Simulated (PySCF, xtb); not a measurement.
Bonds broken one at a time in the series HS-X. All species are isolated molecules in the gas phase. One relaxed conformer stands for each flexible species; it need not be the lowest. Strings in code marks are SMILES. Quantity: homolytic bond dissociation enthalpy at 298 K (no spin–orbit term). Enthalpy corrections at 298 K come from GFN2-xTB frequencies (xtb). Level 1: PBE-D3(BJ)/def2-TZVP // B3LYP-D3(BJ)/def2-TZVP (PySCF). Level 2: B3LYP-D3(BJ)/def2-TZVP (PySCF). B3LYP has the VWN-RPA correlation part, as in Gaussian.

```json
[
 {"case": "C–O bond of `COS` (C–O–S–H torsion 82°), giving `[CH3]` and `[O]S`", "level 1 (kcal/mol)": "49.8", "level 2 (kcal/mol)": "48.5"},
 {"case": "C–S bond of `CCS` (C–C–S–H torsion 62°), giving `[CH2]C` and `[SH]`", "level 1 (kcal/mol)": "75.4", "level 2 (kcal/mol)": "withheld"},
 {"case": "O–S bond of `OS` (H–O–S–H torsion 91°), giving `[OH]` and `[SH]`", "level 1 (kcal/mol)": "76.1", "level 2 (kcal/mol)": "67.9"},
 {"case": "C–S bond of `CC(=O)S` (O–C–S–H torsion 180°), giving `C[C]=O` and `[SH]`", "level 1 (kcal/mol)": "76.7", "level 2 (kcal/mol)": "70.6"},
 {"case": "C–S bond of `O=CS` (O–C–S–H torsion 0°), giving `[CH]=O` and `[SH]`", "level 1 (kcal/mol)": "79.5", "level 2 (kcal/mol)": "72.7"},
 {"case": "C–C bond of `CC(=O)S` (O–C–S–H torsion 180°), giving `O=[C]S` (O–C–S–H torsion 180°) and `[CH3]`", "level 1 (kcal/mol)": "80.3", "level 2 (kcal/mol)": "77.0"},
 {"case": "C–C bond of `CC(C)S` (C–C–S–H torsion 56°), giving `C[CH]S` (C–C–S–H torsion 24°) and `[CH3]`", "level 1 (kcal/mol)": "80.6", "level 2 (kcal/mol)": "77.8"},
 {"case": "C–S bond of `N#CS`, giving `[C]#N` and `[SH]`", "level 1 (kcal/mol)": "106.4", "level 2 (kcal/mol)": "103.4"}
]
```

Problem. Fit level 2 = a + b·x to the 7 complete rows by least squares, with x = level 1 in kcal/mol. Give a, b and the rms residual, and predict the withheld value.

Solution. Means of the 7 rows: x̄ = 78.486, ȳ = 73.986 kcal/mol. Σ(x − x̄)² = 1619.7 and Σ(x − x̄)(y − ȳ) = 1584.9, so b = 0.979 and a = ȳ − b·x̄ = -2.85 kcal/mol. The rms residual is 2.32 kcal/mol. At x = 75.4 the line gives 71.0 kcal/mol. The run for C–S bond of `CCS` (C–C–S–H torsion 62°), giving `[CH2]C` and `[SH]` gave 70.2 kcal/mol, so the line is off by 0.8 kcal/mol, within twice the rms residual.

Codes: PySCF, xtb.
